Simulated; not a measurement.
# The pair FH···H₄Si: a pair, distance and turn, part 2 of 2

Aim: map the energy of the pair FH···H₄Si over two coordinates, and find its wells, ridges and stiffness.

RKS wB97X-V/def2-SVPD. The steps go on from the part before.

## Step 4: Reference: HF by itself, as typed

Input file input.yaml:

```yaml
crystal:
  periodic: [false, false, false]
  atoms:
    - { symbol: F, position_ang: [-0.076255, -0.030225, -2.836875] }
    - { symbol: H, position_ang: [0.255176, 0.022307, -1.972946] }
basis:
  gaussian: { orbitals: def2-SVPD }
hamiltonian:
  xc: { name: wB97X-V }
output:
  forces: true
```

On the command line:

```
$ dft run input.yaml --threads 1 --pin off --max-ram 2560MiB --backend cpu --events-out ev --progress --plain --runs-dir out
```

Standard output:

```text
Warning: RAYON_NUM_THREADS=1 ignored (pool sized by the plan → 1); use --threads N
Engine: dft, aarch64-unknown-linux-gnu
Functional definition: wB97X-V
  parameter omega = 0.3/bohr
  parameter cx = 0.167
  parameter cx1 = 0.603
  parameter cx2 = 1.194
  parameter css0 = 0.556
  parameter css1 = -0.257
  parameter cos0 = 1.219
  parameter cos1 = -1.850
  parameter b = 6.0
  parameter c = 0.01
  exchange = spin_sum(e_x_unif_sr(omega)*poly(b97_u_x, 1 - cx, cx1, cx2)) + cx*exact_x_sr(omega) + exact_x_lr(omega)
  correlation = spin_sum(e_c_pw_same_spin*poly(b97_u_same, css0, css1))
      + integral(e_c_pw_opposite_spin*poly(b97_u_opposite, cos0, cos1)) + vv10(b, c)
249 factors; their error is unknown
102 factors; integrals over basis functions are off by at most 1.9e-5 eV
mean field evaluation 1: about -2729.1192 eV, gradient 2.8e1 eV
mean field evaluation 2: about -2729.1322 eV, gradient 3.0e1 eV
mean field evaluation 4: about -2730.3567 eV, gradient 2.1e-1 eV
mean field evaluation 8: about -2730.3697 eV, gradient 6.5e-4 eV
mean field -2730.36967055 eV, -100.3392346817 hartree, gradient 1.2e-5 eV, S^2 0.000000; 0 other end points of the search recorded, 0 dependent functions left out
the calculation of the forces begins
reference -2730.36966919 eV, -100.3392346315 hartree; 5, 5 occupied and 26, 26 virtual orbitals, 249 factors
Total energy: -2730.36966919 eV, -100.3392346315 hartree
Atom 0 at    -0.076255    -0.030225    -2.836875 Å, force     0.085756     0.013592     0.223538 eV/Å
Atom 1 at     0.255176     0.022307    -1.972946 Å, force    -0.085756    -0.013592    -0.223538 eV/Å
Dipole moment:     0.137459     0.021787     0.358309 e Å
```

Wall time 0.68 s (1 thread of Arm Neoverse V1, shared host); peak memory 0.077 GiB.

## Step 5: The grid

- distance Si3···H2: 9 values from 2.490 to 4.490 Å
- turn of F1, H2 about its own atom H2: 8 values from −180 to 135 °, periodic

Nothing else is relaxed (both partners rigid). Energies count from the two partners far apart, frozen as in the relaxed pair, each in its own basis (no counterpoise correction). Points are written as (first, second).

Of the runs on the grid, 3 are shown in the steps below; the others differ only in the two coordinates.

## Step 6: Grid point (2.490 Å, −90°)

Input file input.yaml:

```yaml
crystal:
  periodic: [false, false, false]
  atoms:
    - { symbol: F, position_ang: [1.062797, 0.133676, -1.836416] }
    - { symbol: H, position_ang: [0.20652, 0.018711, -1.500929] }
    - { symbol: Si, position_ang: [-0.048793, -0.000157, 0.975876] }
    - { symbol: H, position_ang: [0.85791, 0.126726, 2.147697] }
    - { symbol: H, position_ang: [-0.724507, -1.324816, 0.978011] }
    - { symbol: H, position_ang: [0.789274, 0.109401, -0.261498] }
    - { symbol: H, position_ang: [-1.052806, 1.096764, 0.969836] }
basis:
  gaussian: { orbitals: def2-SVPD }
hamiltonian:
  xc: { name: wB97X-V }
output:
  forces: true
```

On the command line:

```
$ dft run input.yaml --threads 1 --pin off --max-ram 2560MiB --backend cpu --events-out ev --progress --plain --runs-dir out
```

Standard output:

```text
Warning: RAYON_NUM_THREADS=1 ignored (pool sized by the plan → 1); use --threads N
[... 14 set-up lines as earlier in the session ...]
      + integral(e_c_pw_opposite_spin*poly(b97_u_opposite, cos0, cos1)) + vv10(b, c)
742 factors; their error is unknown
357 factors; integrals over basis functions are off by at most 6.1e-6 eV
mean field evaluation 1: about -10666.7024 eV, gradient 2.8e1 eV
mean field evaluation 2: about -10666.7741 eV, gradient 3.0e1 eV
mean field evaluation 4: about -10668.0560 eV, gradient 3.3e-1 eV
mean field evaluation 8: about -10668.1117 eV, gradient 5.6e-3 eV
mean field -10668.11165798 eV, -392.0458723249 hartree, gradient 6.8e-5 eV, S^2 0.000000; 0 other end points of the search recorded, 0 dependent functions left out
the calculation of the forces begins
reference -10668.11165603 eV, -392.0458722534 hartree; 14, 14 occupied and 73, 73 virtual orbitals, 742 factors
Total energy: -10668.11165603 eV, -392.0458722534 hartree
Atom 0 at     1.062797     0.133676    -1.836416 Å, force     0.466162     0.045293    -2.374218 eV/Å
Atom 1 at     0.206520     0.018711    -1.500929 Å, force    -0.052561    -0.012064    -0.546091 eV/Å
Atom 2 at    -0.048793    -0.000157     0.975876 Å, force     0.185910     0.031157     0.406862 eV/Å
Atom 3 at     0.857910     0.126726     2.147697 Å, force    -0.081301    -0.011019     0.127277 eV/Å
Atom 4 at    -0.724507    -1.324816     0.978011 Å, force    -0.121829    -0.049872     0.084103 eV/Å
Atom 5 at     0.789274     0.109401    -0.261498 Å, force    -0.265391    -0.018883     2.217141 eV/Å
Atom 6 at    -1.052806     1.096764     0.969836 Å, force    -0.130990     0.015388     0.084927 eV/Å
Dipole moment:    -0.248560    -0.033438     0.094643 e Å
```

Run time: 7 s. Hardware: 1 thread of Arm Neoverse V1, shared host; peak memory 0.18 GiB.

That is 81 kJ/mol from the zero.

## Step 7: Point (2.997 Å, 0°)

input.yaml, as its differences from that of step 6:

```diff
@@ -3,4 +3,4 @@
   atoms:
-    - { symbol: F, position_ang: [1.062797, 0.133676, -1.836416] }
-    - { symbol: H, position_ang: [0.20652, 0.018711, -1.500929] }
+    - { symbol: F, position_ang: [-0.072926, -0.029979, -2.869171] }
+    - { symbol: H, position_ang: [0.258505, 0.022553, -2.005242] }
     - { symbol: Si, position_ang: [-0.048793, -0.000157, 0.975876] }
```

On the command line:

```
$ dft run input.yaml --threads 1 --pin off --max-ram 2560MiB --backend cpu --events-out ev --progress --plain --runs-dir out
```

Standard output:

```text
Warning: RAYON_NUM_THREADS=1 ignored (pool sized by the plan → 1); use --threads N
[... 14 set-up lines as earlier in the session ...]
      + integral(e_c_pw_opposite_spin*poly(b97_u_opposite, cos0, cos1)) + vv10(b, c)
742 factors; their error is unknown
357 factors; integrals over basis functions are off by at most 8.4e-6 eV
mean field evaluation 1: about -10667.5211 eV, gradient 2.9e1 eV
mean field evaluation 2: about -10667.6612 eV, gradient 3.1e1 eV
mean field evaluation 4: about -10668.9772 eV, gradient 3.1e-1 eV
mean field evaluation 8: about -10669.0331 eV, gradient 3.3e-3 eV
mean field -10669.03306852 eV, -392.0797335378 hartree, gradient 3.0e-5 eV, S^2 0.000000; 0 other end points of the search recorded, 0 dependent functions left out
the calculation of the forces begins
reference -10669.03306646 eV, -392.0797334621 hartree; 14, 14 occupied and 73, 73 virtual orbitals, 742 factors
Total energy: -10669.03306646 eV, -392.0797334621 hartree
Atom 0 at    -0.072926    -0.029979    -2.869171 Å, force     0.008144     0.001351     0.020049 eV/Å
Atom 1 at     0.258505     0.022553    -2.005242 Å, force    -0.005460    -0.000963    -0.008599 eV/Å
Atom 2 at    -0.048793    -0.000157     0.975876 Å, force     0.008063     0.001197    -0.011533 eV/Å
Atom 3 at     0.857910     0.126726     2.147697 Å, force    -0.001448    -0.000221     0.003346 eV/Å
Atom 4 at    -0.724507    -1.324816     0.978011 Å, force    -0.001132    -0.000538     0.001555 eV/Å
Atom 5 at     0.789274     0.109401    -0.261498 Å, force    -0.006935    -0.000991    -0.006435 eV/Å
Atom 6 at    -1.052806     1.096764     0.969836 Å, force    -0.001231     0.000165     0.001616 eV/Å
Dipole moment:     0.099378     0.017420     0.506028 e Å
```

Wall time 6.8 s (1 thread of Arm Neoverse V1, shared host); peak memory 0.18 GiB.

Energy on the map's scale: −8 kJ/mol.

## Step 8: The run at (3.827 Å, −180°)

input.yaml, as its differences from that of step 7:

```diff
@@ -3,4 +3,4 @@
   atoms:
-    - { symbol: F, position_ang: [-0.072926, -0.029979, -2.869171] }
-    - { symbol: H, position_ang: [0.258505, 0.022553, -2.005242] }
+    - { symbol: F, position_ang: [0.675325, 0.07931, -1.9669] }
+    - { symbol: H, position_ang: [0.343609, 0.028842, -2.830843] }
     - { symbol: Si, position_ang: [-0.048793, -0.000157, 0.975876] }
```

On the command line:

```
$ dft run input.yaml --threads 1 --pin off --max-ram 2560MiB --backend cpu --events-out ev --progress --plain --runs-dir out
```

Standard output:

```text
Warning: RAYON_NUM_THREADS=1 ignored (pool sized by the plan → 1); use --threads N
[... 14 set-up lines as earlier in the session ...]
      + integral(e_c_pw_opposite_spin*poly(b97_u_opposite, cos0, cos1)) + vv10(b, c)
742 factors; their error is unknown
354 factors; integrals over basis functions are off by at most 5.2e-6 eV
mean field evaluation 1: about -10667.2120 eV, gradient 2.7e1 eV
mean field evaluation 2: about -10667.3750 eV, gradient 2.8e1 eV
mean field evaluation 4: about -10668.4778 eV, gradient 3.3e-1 eV
mean field evaluation 8: about -10668.5344 eV, gradient 2.6e-3 eV
mean field -10668.53441771 eV, -392.0614084584 hartree, gradient 7.7e-5 eV, S^2 0.000000; 0 other end points of the search recorded, 0 dependent functions left out
the calculation of the forces begins
reference -10668.53441573 eV, -392.0614083856 hartree; 14, 14 occupied and 73, 73 virtual orbitals, 742 factors
Total energy: -10668.53441573 eV, -392.0614083856 hartree
Atom 0 at     0.675325     0.079310    -1.966900 Å, force    -0.152175    -0.033321    -1.645085 eV/Å
Atom 1 at     0.343609     0.028842    -2.830843 Å, force     0.115929     0.015411     0.005082 eV/Å
Atom 2 at    -0.048793    -0.000157     0.975876 Å, force     0.588277     0.081074    -0.256400 eV/Å
Atom 3 at     0.857910     0.126726     2.147697 Å, force    -0.130953    -0.016931     0.247630 eV/Å
Atom 4 at    -0.724507    -1.324816     0.978011 Å, force    -0.110842    -0.054875     0.098250 eV/Å
Atom 5 at     0.789274     0.109401    -0.261498 Å, force    -0.188146    -0.015214     1.451725 eV/Å
Atom 6 at    -1.052806     1.096764     0.969836 Å, force    -0.122089     0.023856     0.098799 eV/Å
Dipole moment:    -0.109202    -0.018019    -0.498943 e Å
```

Run time: 6.6 s. Hardware: 1 thread of Arm Neoverse V1, shared host; peak memory 0.18 GiB.

That is 40 kJ/mol from the zero.

## Step 9: All points together

70 points were computed, and 2 have no value (skipped by design, atoms too close, or no result). Energies in kJ/mol, from the two partners far apart, frozen as in the relaxed pair, each in its own basis (no counterpoise correction):

| turn of F1, H2 about its own atom H2 (°) ↓, distance Si3···H2 (Å) → | 2.490 | 2.599 | 2.777 | 2.997 | 3.248 | 3.526 | 3.827 | 4.149 | 4.490 |
| --- | --- | --- | --- | --- | --- | --- | --- | --- | --- |
| 135 | 897 | 742 | 528 | 322 | 167 | 72 | 25 | 6 | 0 |
| 90 | 120 | 92 | 57 | 29 | 11 | 2 | −2 | −2 | −2 |
| 45 | 13 | 6 | −1 | −5 | −5 | −5 | −4 | −3 | −2 |
| 0 | 1 | −4 | −7 | −8 | −7 | −6 | −4 | −3 | −2 |
| −45 | 14 | 6 | −1 | −5 | −5 | −4 | −3 | −2 | −2 |
| −90 | 81 | 55 | 27 | 10 | 2 | −1 | −2 | −2 | −1 |
| −135 | 549 | 402 | 240 | 122 | 52 | 18 | 5 | 0 | −1 |
| −180 | – | – | 1256 | 625 | 296 | 120 | 40 | 10 | 1 |

The dipole moment (D) at each point:

```
turn of F1, H2 about its own atom H2 (°) ↓, distance Si3···H2 (Å) →  2.490  2.599  2.777  2.997  3.248  3.526  3.827  4.149  4.490
                                                                135   3.75   3.95   3.98   3.65   3.13   2.66   2.33   2.12   2.00
                                                                 90   1.44   1.46   1.49   1.54   1.59   1.63   1.66   1.68   1.70
                                                                 45   1.91   1.90   1.87   1.84   1.82   1.80   1.79   1.79   1.79
                                                                  0   2.77   2.71   2.60   2.48   2.36   2.25   2.17   2.10   2.05
                                                                −45   2.59   2.57   2.53   2.46   2.37   2.29   2.22   2.16   2.11
                                                                −90   1.29   1.44   1.62   1.76   1.84   1.89   1.91   1.92   1.93
                                                               −135   4.06   3.62   2.86   2.22   1.89   1.79   1.77   1.78   1.80
                                                               −180      –      –   4.06   4.36   3.72   2.96   2.45   2.17   2.03
```

On the same grid, largest force on an atom (eV/Å):

```csv
"turn of F1, H2 about its own atom H2 (°) ↓, distance Si3···H2 (Å) →",2.490,2.599,2.777,2.997,3.248,3.526,3.827,4.149,4.490
135,20.0,17.2,13.2,9.0,5.2,2.6,1.1,0.6,0.5
90,4.1,3.3,2.2,1.3,0.7,0.5,0.4,0.4,0.4
45,1.0,0.7,0.4,0.2,0.2,0.2,0.3,0.3,0.3
0,0.7,0.4,0.2,0.0,0.1,0.2,0.2,0.3,0.3
−45,0.8,0.5,0.2,0.1,0.2,0.2,0.3,0.3,0.3
−90,2.4,1.7,1.0,0.5,0.3,0.3,0.4,0.4,0.4
−135,16.5,11.7,7.3,4.0,1.9,0.8,0.5,0.5,0.5
−180,–,–,42.9,16.3,8.1,3.9,1.7,0.7,0.6
```

## Step 10: What came out

The summary covers parts 1 to 2.

| quantity | value |
| --- | --- |
| lowest point | (2.997 Å, 0°), −8 kJ/mol |
| highest computed point (blank points may lie higher) | (2.777 Å, −180°), 1264 kJ/mol above the lowest |
| dipole moment (D) | 1.29 at (2.490 Å, −90°) to 4.36 at (2.997 Å, −180°); 2.48 at the lowest point |
| largest force on an atom (eV/Å) | 0.0 at (2.997 Å, 0°) to 42.9 at (2.777 Å, −180°); 0.0 at the lowest point |
| time for the whole task | 10 min on 1 thread, shared host |

**Reading.** The lowest computed point is at (2.997 Å, 0°), −8 kJ/mol from the two partners far apart, frozen as in the relaxed pair, each in its own basis (no counterpoise correction). The grid is coarse, so the lowest point of the scanned range may lie between grid points; coordinates that were held can hide deeper minima. The highest computed point, (2.777 Å, −180°), lies 1264 kJ/mol above the lowest. Between some neighbouring points the energy changes steeply, from close contacts of the rigid frames or a change of state; the map doesn't tell which. No counterpoise correction was made, so wells between separate parts tend to come out somewhat too deep.
